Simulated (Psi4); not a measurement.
# TPSS/cc-pVDZ run of C2H6Si (SMILES CC[SiH])

Aim: the vertical singlet–triplet gap of C2H6Si at TPSS/cc-pVDZ, from 2 runs. 

The results are computed with Psi4 1.11.

## Step 1: The molecule

C2H6Si: 9 atoms, total charge 0, spin state singlet. As SMILES, `CC[SiH]`. Geometry: relaxed at PBE0-D4/def2-TZVP. This is one conformer, not always the lowest.

Bond lengths: C1–C2 1.523 Å, C2–Si3 1.891 Å, C1–H4 1.094 Å, C1–H5 1.093 Å, C1–H6 1.092 Å, C2–H7 1.095 Å, C2–H8 1.111 Å, Si3–H9 1.532 Å. Some angles: C1–C2–Si3 121.0°, C1–C2–H7 111.7°, C1–C2–H8 109.8°, Si3–C2–H7 110.3°, Si3–C2–H8 97.9°, C2–C1–H4 112.0°, C2–C1–H5 111.1°, C2–C1–H6 111.0°, C2–Si3–H9 94.7°, H7–C2–H8 104.1°.

## Step 2: Energy and forces at TPSS/cc-pVDZ

c2h6si.py

```python
import psi4

psi4.set_memory(2200000000)
psi4.set_num_threads(1)
psi4.core.set_output_file('psi4.out', False)

mol = psi4.geometry("""
C
C 1 1.523047
Si 2 1.89057 1 120.95915
H 1 1.093904 2 112.04433 3 -172.59996
H 1 1.092875 4 107.14328 2 122.07413
H 1 1.091995 5 107.25916 4 -115.90627
H 2 1.095073 1 111.66655 6 176.02015
H 2 1.111173 7 104.09712 1 118.34492
H 3 1.532451 2 94.70986 7 164.89204
symmetry c1
""")

psi4.set_options({
    'puream': True,
    'e_convergence': 1e-09,
    'd_convergence': 1e-08,
    'scf_type': 'pk',
    'dft_radial_points': 99,
    'dft_spherical_points': 590,
})

e, wfn = psi4.gradient('tpss/cc-pVDZ', return_wfn=True)
psi4.oeprop(wfn, 'DIPOLE', 'WIBERG_LOWDIN_INDICES', 'LOWDIN_CHARGES')
print('gradient / Eh bohr^-1')
print(e.np.round(6))
print(f'energy = {wfn.energy():.10f} Eh')
```

The run is started by

```bash
$ python c2h6si.py
```

psi4.out, cut to the lines that bear on the results:

```text
[...]
  Running in c1 symmetry.
[...]
  Nuclear repulsion =   95.800479022826323
[...]
  Multiplicity = 1
[...]
  Nalpha       = 16
  Nbeta        = 16
[...]
    Number of basis functions: 76
[...]
   @RKS iter   1:  -368.87361023977871   -1.38829e-01   1.11982e-02 ADIIS/DIIS
[...]
   @RKS iter  13:  -369.28284000998480   -9.09495e-13   2.05062e-09 DIIS
[...]
    Orbital Energies [Eh]
    ---------------------
    Doubly Occupied:
       1A    -65.699643     2A     -9.998672     3A     -9.993844
       4A     -5.117945     5A     -3.500652     6A     -3.491076
       7A     -3.487294     8A     -0.705738     9A     -0.578709
      10A     -0.440459    11A     -0.403586    12A     -0.365695
      13A     -0.340220    14A     -0.317495    15A     -0.264411
      16A     -0.192914
[...]
  @RKS Final Energy:  -369.28284000998480
   => Energetics <=
    Nuclear Repulsion Energy =             95.8004790228263232
    One-Electron Energy =                -697.1277565000114009
    Two-Electron Energy =                 266.0532130339881860
    DFT Exchange-Correlation Energy =     -34.0087755667878469
    Empirical Dispersion Energy =           0.0000000000000000
    VV10 Nonlocal Energy =                  0.0000000000000000
    Total Energy =                       -369.2828400099847954
[...]
  -Total Gradient:
     Atom            X                  Y                   Z
    ------   -----------------  -----------------  -----------------
       1       -0.000634946013    -0.000912771543     0.000879029864
       2        0.002387895337     0.000286333383     0.001699703033
       3        0.001438082428     0.007193454281    -0.008387267807
       4       -0.001000566534    -0.007785792944     0.003260226846
       5        0.007368936454     0.002936381983     0.002829670768
       6       -0.006169500472     0.004718291620     0.003203826400
       7        0.005522777414    -0.005765792337    -0.002992303027
       8       -0.006963808225    -0.002765546069    -0.002719096618
       9       -0.001949969281     0.002098658147     0.002227375594
[...]
 Multipole Moments:
 ------------------------------------------------------------------------------------
     Multipole            Electronic (a.u.)      Nuclear  (a.u.)        Total (a.u.)
 ------------------------------------------------------------------------------------
 L = 1.  Multiply by 2.5417464519 to convert [e a0] to [Debye]
 Dipole X            :         -0.8081923            0.8462944            0.0381021
 Dipole Y            :         -2.8705561            3.2689215            0.3983655
 Dipole Z            :          4.7552893           -5.0932398           -0.3379506
 Magnitude           :                                                    0.5237914
[...]
```

Standard output:

```text
gradient / Eh bohr^-1
[[-0.000635 -0.000913  0.000879]
 [ 0.002388  0.000286  0.0017  ]
 [ 0.001438  0.007193 -0.008387]
 [-0.001001 -0.007786  0.00326 ]
 [ 0.007369  0.002936  0.00283 ]
 [-0.00617   0.004718  0.003204]
 [ 0.005523 -0.005766 -0.002992]
 [-0.006964 -0.002766 -0.002719]
 [-0.00195   0.002099  0.002227]]
energy = -369.2828400100 Eh
```

It took 62 s on 1 thread of Intel Xeon Platinum 8488C (Sapphire Rapids), shared host; peak memory 1.3 GiB.

## Step 3: The triplet

c2h6si.dat

```
memory 2.2 GB

molecule geom {
  0 3
  C     -0.593600     0.495600    -0.562700
  C      0.423400    -0.563800    -0.158900
  Si     1.475100    -0.358700     1.398700
  H     -1.208900     0.173100    -1.407700
  H     -0.098000     1.423000    -0.860500
  H     -1.258400     0.736300     0.269500
  H      1.051000    -0.864800    -1.004300
  H     -0.103000    -1.497700     0.133400
  H      0.401100     0.410600     2.175300
  symmetry c1
}

set {
  basis                cc-pVDZ
  reference            uks
  puream               true
  e_convergence        1e-09
  d_convergence        1e-08
  scf_type             pk
  dft_radial_points    99
  dft_spherical_points 590
  maxiter              100
}

result, w = gradient("tpss", return_wfn=True)
oeprop(w, "DIPOLE", "MULLIKEN_CHARGES", "QUADRUPOLE", title="TPSS")
```

The run is started by

```bash
$ psi4 c2h6si.dat c2h6si.out -n 1
```

c2h6si.out, cut to the lines that bear on the results:

```text
[...]
  Running in c1 symmetry.
[...]
  Nuclear repulsion =   95.800476581944153
[...]
  Multiplicity = 3
[...]
  Nalpha       = 17
  Nbeta        = 15
[...]
    Number of basis functions: 76
[...]
   @UKS iter   1:  -368.81916256984380   -8.43813e-02   1.12660e-02 ADIIS/DIIS
[...]
   @UKS iter  15:  -369.24083495971729   -6.25278e-13   2.22303e-09 DIIS
[...]
   @S^2 Observed:                2.002835621E+00
[...]
  @UKS Final Energy:  -369.24083495971729
   => Energetics <=
    Nuclear Repulsion Energy =             95.8004765819441531
    One-Electron Energy =                -696.9891102737992696
    Two-Electron Energy =                 265.9603297124057235
    DFT Exchange-Correlation Energy =     -34.0125309802679041
    Empirical Dispersion Energy =           0.0000000000000000
    VV10 Nonlocal Energy =                  0.0000000000000000
    Total Energy =                       -369.2408349597172901
[...]
  -Total Gradient:
     Atom            X                  Y                   Z
    ------   -----------------  -----------------  -----------------
       1       -0.008974087906    -0.008139832495    -0.008383723909
       2       -0.001748635390     0.030534161252     0.017532382037
       3        0.017335439038    -0.023328714995    -0.008772870269
       4        0.003221135885     0.006412573295     0.005198998015
       5       -0.003632293229    -0.007640267878     0.002217025171
       6        0.006095841633    -0.002098898577    -0.006199774627
       7       -0.002785783733     0.000845134326     0.008501755686
       8        0.004132599170     0.000853904162     0.004289494532
       9       -0.013642567498     0.002556886849    -0.014385650241
[...]
  Mulliken Charges: (a.u.)
   Center  Symbol    Alpha    Beta     Spin     Total
       1     C     3.02365  3.00239  0.02126 -0.02603
       2     C     3.12629  3.04915  0.07714 -0.17544
       3    SI     7.88936  6.08868  1.80069  0.02196
       4     H     0.49138  0.47139  0.02000  0.03723
       5     H     0.48135  0.47933  0.00203  0.03932
       6     H     0.48008  0.48172 -0.00164  0.03820
       7     H     0.47909  0.48200 -0.00291  0.03891
       8     H     0.47795  0.45917  0.01877  0.06288
       9     H     0.55085  0.48617  0.06467 -0.03702
   Total alpha = 17.00000, Total beta = 15.00000, Total charge =  0.00000
[...]
```

Run time: 99 s. Hardware: 1 thread of Intel Xeon Platinum 8488C (Sapphire Rapids), shared host; peak memory 1.3 GiB.

## Step 4: Summary of results

Level: TPSS/cc-pVDZ.

| quantity | value |
| --- | --- |
| singlet: total energy | -369.28284 Eh |
| singlet: dipole moment | 1.33 D |
| singlet: HOMO energy | -5.25 eV |
| singlet: LUMO energy | -3.20 eV |
| singlet: HOMO–LUMO gap | 2.05 eV |
| singlet: largest force on an atom | 0.573 eV/Å |
| triplet: total energy | -369.24083 Eh |
| triplet: dipole moment | 1.08 D |
| triplet: HOMO energy (highest over α and β) | -4.07 eV |
| triplet: ⟨S²⟩ | 2.003 |
| triplet: largest force on an atom | 1.813 eV/Å |
| vertical energy of the triplet above the singlet | 1.143 eV |

At this shape the triplet lies 1.14 eV (26 kcal/mol) above the singlet. The largest force (singlet) is 0.57 eV/Å: the shape isn't a stationary point for this species at this level.
